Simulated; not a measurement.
# r2SCAN/6-31G(d) (spherical functions) run of C6H12 (SMILES C/C=C/C(C)C)

Aim: the energy change on altering one bond length of C6H12 at r2SCAN/6-31G* (spherical functions), from 2 runs. 

The results are computed with an electronic-structure code.

32 further runs of the same task are left out: 32 set aside as unsound or not needed. Runs told in other sessions of the task aren't counted.

## (1) Starting point

C6H12: 18 atoms, total charge 0, spin state singlet. SMILES: `C/C=C/C(C)C`. Geometry: relaxed at PBE0-D4/def2-TZVP. This is one conformer, not always the lowest.

Some bond lengths: C1–C2 1.491 Å, C2–C3 1.327 Å, C3–C4 1.499 Å, C4–C5 1.528 Å, C4–C6 1.519 Å, C1–H7 1.092 Å, C1–H8 1.095 Å, C1–H9 1.095 Å, C2–H10 1.088 Å, C3–H11 1.091 Å, C4–H12 1.100 Å, C5–H13 1.094 Å, C5–H14 1.093 Å, C5–H15 1.093 Å, C6–H16 1.094 Å, C6–H17 1.092 Å. Some angles: C1–C2–C3 124.7°, C2–C3–C4 127.2°, C3–C4–C5 109.9°, C3–C4–C6 114.1°, C5–C4–C6 110.9°, C1–C2–H10 116.1°, C3–C2–H10 119.3°, C2–C1–H7 111.4°, C2–C1–H8 111.2°, C2–C1–H9 111.2°.

## (2) A single-point energy at r2SCAN/6-31G(d) (spherical functions)

File input.yaml:

```yaml
crystal:
  periodic: [false, false, false]
  atoms:
    - {symbol: C, position_ang: [2.785440, 0.501100, 0.222770]}
    - {symbol: C, position_ang: [1.308970, 0.439220, 0.419050]}
    - {symbol: C, position_ang: [0.517780, -0.494560, -0.094780]}
    - {symbol: C, position_ang: [-0.970030, -0.603140, 0.053180]}
    - {symbol: C, position_ang: [-1.629650, -0.629450, -1.324850]}
    - {symbol: C, position_ang: [-1.585360, 0.474150, 0.929120]}
    - {symbol: H, position_ang: [3.139790, -0.320800, -0.402710]}
    - {symbol: H, position_ang: [3.082790, 1.442200, -0.251160]}
    - {symbol: H, position_ang: [3.314760, 0.453270, 1.180020]}
    - {symbol: H, position_ang: [0.874440, 1.225910, 1.031910]}
    - {symbol: H, position_ang: [0.973950, -1.272670, -0.708240]}
    - {symbol: H, position_ang: [-1.172020, -1.576050, 0.524800]}
    - {symbol: H, position_ang: [-1.479630, 0.324340, -1.838490]}
    - {symbol: H, position_ang: [-1.206980, -1.416970, -1.953750]}
    - {symbol: H, position_ang: [-2.705220, -0.805250, -1.241050]}
    - {symbol: H, position_ang: [-1.428260, 1.467260, 0.498050]}
    - {symbol: H, position_ang: [-1.157830, 0.471030, 1.934370]}
    - {symbol: H, position_ang: [-2.662960, 0.320400, 1.021780]}
basis:
  gaussian:
    orbitals: 6-31G_st_-spherical.json
hamiltonian:
  xc: {name: r2SCAN}
accuracy: high
output: {orbitals: {seedname: orbitals}}
```

The basis set 6-31G* is read from a file made from the Basis Set Exchange's data (not shown).

Launch:

```
$ dft run input.yaml --threads 1 --pin off --max-ram 3480MiB --events-out events.jsonl --progress --plain --runs-dir runs
```

The program printed:

```text
Warning: RAYON_NUM_THREADS=1 ignored (pool sized by the plan → 1); use --threads N
Functional definition: r2SCAN
  name "r2SCAN"
  parameter k0 = 0.174
  parameter k1 = 0.065
  parameter a1 = 4.9479
  exchange = r2scan_x(k0 = k0, k1 = k1, a1 = a1)
  correlation = r2scan_c
2820 factors; integrals over basis functions are off by at most 1.6e-8 eV
mean field evaluation 1: about -6401.8663 eV, gradient 6.7e1 eV
mean field evaluation 2: about -6396.3834 eV, gradient 8.0e1 eV
mean field evaluation 4: about -6413.1650 eV, gradient 4.3e0 eV
mean field evaluation 8: about -6413.2002 eV, gradient 8.7e-2 eV
mean field evaluation 16: about -6413.2002 eV, gradient 5.4e-6 eV
mean field -6413.20018266 eV, -235.6807596894 hartree, gradient 3.2e-8 eV, S^2 0.000000; 0 other end points of the search recorded, 0 dependent functions left out
reference -6413.20018333 eV, -235.6807597141 hartree; 24, 24 occupied and 84, 84 virtual orbitals, 2820 factors
Total energy: -6413.20018333 eV, -235.6807597141 hartree
```

It took 11 s on 1 thread of Intel Xeon 6975P-C (Granite Rapids), shared host; peak memory 0.46 GiB.

## (3) The distorted shape, same level

File molecule.yaml:

```yaml
crystal:
  periodic: [false, false, false]
  atoms:
    - {symbol: C, position_ang: [2.721291, 0.501568, 0.071937]}
    - {symbol: C, position_ang: [1.244821, 0.439688, 0.268217]}
    - {symbol: C, position_ang: [0.453631, -0.494092, -0.245613]}
    - {symbol: C, position_ang: [-1.034179, -0.602672, -0.097653]}
    - {symbol: C, position_ang: [-1.693799, -0.628982, -1.475683]}
    - {symbol: C, position_ang: [-1.649509, 0.474618, 0.778287]}
    - {symbol: H, position_ang: [3.075641, -0.320332, -0.553543]}
    - {symbol: H, position_ang: [3.018641, 1.442668, -0.401993]}
    - {symbol: H, position_ang: [3.250611, 0.453738, 1.029187]}
    - {symbol: H, position_ang: [0.810291, 1.226378, 0.881077]}
    - {symbol: H, position_ang: [0.909801, -1.272202, -0.859073]}
    - {symbol: H, position_ang: [-1.236169, -1.575582, 0.373967]}
    - {symbol: H, position_ang: [-1.543779, 0.324808, -1.989323]}
    - {symbol: H, position_ang: [-1.271129, -1.416502, -2.104583]}
    - {symbol: H, position_ang: [-2.769369, -0.804782, -1.391883]}
    - {symbol: H, position_ang: [-1.492409, 1.467728, 0.347217]}
    - {symbol: H, position_ang: [-1.157830, 0.471030, 1.934370]}
    - {symbol: H, position_ang: [-2.727109, 0.320868, 0.870947]}
basis:
  gaussian:
    orbitals: 6-31G_st_-spherical.json
hamiltonian:
  xc: r2scan
accuracy: high
output:
  orbitals: {seedname: orbitals}
```

The basis set 6-31G* is read from a file made from the Basis Set Exchange's data (not shown).

Launch:

```
$ dft run molecule.yaml --threads 1 --pin off --max-ram 3480MiB --events-out events.jsonl --progress --plain --runs-dir runs
```

The program printed, shortened:

```text
Warning: RAYON_NUM_THREADS=1 ignored (pool sized by the plan → 1); use --threads N
[... 7 set-up lines as earlier in the session ...]
2821 factors; integrals over basis functions are off by at most 1.8e-8 eV
mean field evaluation 1: about -6401.6441 eV, gradient 6.6e1 eV
mean field evaluation 2: about -6395.3039 eV, gradient 8.1e1 eV
mean field evaluation 4: about -6412.8434 eV, gradient 4.8e0 eV
mean field evaluation 8: about -6412.8896 eV, gradient 4.3e-1 eV
mean field evaluation 16: about -6412.8901 eV, gradient 4.1e-5 eV
mean field -6412.89005537 eV, -235.6693627218 hartree, gradient 3.8e-8 eV, S^2 0.000000; 0 other end points of the search recorded, 0 dependent functions left out
reference -6412.89005604 eV, -235.6693627466 hartree; 24, 24 occupied and 84, 84 virtual orbitals, 2821 factors
Total energy: -6412.89005604 eV, -235.6693627466 hartree
```

Wall time 11 s (1 thread of Intel Xeon 6975P-C (Granite Rapids), shared host); peak memory 0.46 GiB.

## (4) Results

Level: r2SCAN/6-31G* (spherical functions).

```
                                                          quantity          value
                                         first shape: total energy  -235.68076 Eh
                                          first shape: HOMO energy       -5.73 eV
                                          first shape: LUMO energy        0.34 eV
                                        first shape: HOMO–LUMO gap        6.07 eV
                                     distorted shape: total energy  -235.66936 Eh
                                      distorted shape: HOMO energy       -5.74 eV
                                      distorted shape: LUMO energy        0.34 eV
                                    distorted shape: HOMO–LUMO gap        6.07 eV
energy change with the C6–H17 bond stretched from 1.092 to 1.256 Å       0.310 eV
```

What this shows: With the C6–H17 bond stretched from 1.092 to 1.256 Å the energy rises by 0.31 eV (7.2 kcal/mol). The first shape isn't relaxed at this level, so the change isn't measured from a minimum.
